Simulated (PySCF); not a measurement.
Donors bound to Al(Cl)3. Isolated molecules, 0 K electronic values unless said otherwise. One relaxed conformer stands for each flexible species; it need not be the lowest. Strings in code marks are SMILES.

Level of theory: TPSSh-D3(BJ)/def2-TZVP // PBE0-D3(BJ)/def2-SVP (PySCF). Excitations are Tamm–Dancoff values on a coarser integration grid. The basis has no diffuse functions, so Rydberg states are missing or too high.

```
species                                   S1–T1 gap (TDA) (eV)  dipole moment (D)  S1 oscillator strength
----------------------------------------  --------------------  -----------------  ----------------------
free base NH3 (`N`)                                          –                  …                       –
adduct with H2O ([Al(Cl)3(H2O)])                          0.07                  –                       …
free base H2O                                                –               2.07                       –
adduct with O(CH3)2 ([Al(Cl)3(O(CH3)2)])                     …                  –                   0.000
free base O(CH3)2                                         0.23               1.13                   0.065
free base pyridine (`c1ccncc1`)                           0.71               2.18                   0.004
adduct with CH3CN                                            …               9.79                   0.003
free base CH3CN (`CC#N`)                                     –               3.97                   0.000
```

What belongs in the gaps?


- free base NH3 (`N`), dipole moment (D): 1.76
- adduct with H2O ([Al(Cl)3(H2O)]), S1 oscillator strength: 0.000
- adduct with O(CH3)2 ([Al(Cl)3(O(CH3)2)]), S1–T1 gap (TDA) (eV): 0.16
- adduct with CH3CN, S1–T1 gap (TDA) (eV): 0.03
